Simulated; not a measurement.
Input file:

```yaml
crystal:
  periodic: [false, false, false]
  atoms:
    - {symbol: B, position_ang: [0.000000, 0.000000, 0.762520]}
    - {symbol: B, position_ang: [0.000000, 0.000000, -0.762520]}
    - {symbol: H, position_ang: [0.000000, 0.000000, 1.938254]}
    - {symbol: H, position_ang: [0.000000, 0.000000, -1.938254]}
basis:
  gaussian: {orbitals: cc-pVDZ, point_charges: [{charge: 1.00, position_ang: [4.804, -0.544, 0.517]}]}
total_charge: 1
magnetization: {spin_polarized: false, initial_magnetization: 1}
hamiltonian: {xc: r2scan}
correlation: {method: fic_mrcisd_q, electrons: outside_noble_gas, active_space: {window: {electrons: 3, orbitals: 3}}}
```

```sh
$ dft run in.yaml --threads 1 --pin off --events-out ev --progress --plain --max-ram 2393MiB
```

Task: One thing in this input was set wrong on purpose, beside settings that are merely unusual. What is the gravest fault, and what does the program do?

Result: Active space on a functional. How the run ends: refused.
```
Error: invalid value for `correlation.active_space`: it starts from restricted Hartree–Fock orbitals; set hamiltonian.xc: hf without magnetization.spin_polarized
```

The calculation behind this (4 atoms in its input) lasted 0.1 s of wall time on one thread of AMD EPYC. The host was shared with other jobs. The program was a development build.
